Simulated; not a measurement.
Appearance energy of a fragment ion: C4H12N2 → [C4H9]+ + N2H3 + e⁻

Species: C4H12N2 (tert-butylhydrazine) `CC(C)(C)NN`, singlet; [C4H9]+ `C[C+](C)C`, singlet; N2H3 (hydrazinyl radical) `[NH]N`, doublet. 

Shapes, held fixed at every level: PBE0-D4/def2-TZVP. Flexible molecules stand in one conformer, not always the lowest. Programs: an electronic-structure code. Electronic energies: no zero-point or thermal term.

```
               level                   kind  ΔE (eV)  less CCSD(T)/CBS estimate
         HF/def2-SVP           Hartree–Fock    +8.19                      -1.77
   PBE-D4/def2-TZVPP                    GGA    +9.39                      -0.57
 B3LYP-D4/def2-TZVPP          global hybrid    +9.44                      -0.52
 BHLYP-D4/def2-TZVPP          global hybrid    +9.38                      -0.58
       CCSD/def2-SVP  coupled cluster or CI    +9.72                      -0.24
  CCSD(T)/def2-TZVPP  coupled cluster or CI    +9.84                      -0.12
CCSD(T)/CBS estimate  coupled cluster or CI    +9.96                       0.00
```

The highest level, CCSD(T)/CBS estimate, gives ΔE = +9.96 eV; the levels span +8.19 to +9.96. The column of differences is taken from that level and isn't an error. No measured value is set beside it here. Open shells run unrestricted unless RO is named. The CBS estimate extrapolates MP2 from def2-TZVPP and def2-QZVPP and adds CCSD(T) − MP2 in the triple-zeta set, cores frozen. The onset seen in experiment also holds zero-point changes and kinetic shifts.

Run times: 17 of the runs behind this (inputs of 5 to 18 atoms) took 0.6 s to 11 min of wall time each (median 4.7 s), on 2 to 4 threads of various AMD EPYC and Arm Neoverse processors (where recorded), plus one NVIDIA H100 GPU for one of the runs. Some hosts and some GPUs were shared, so the times are rough. The program was a development build.
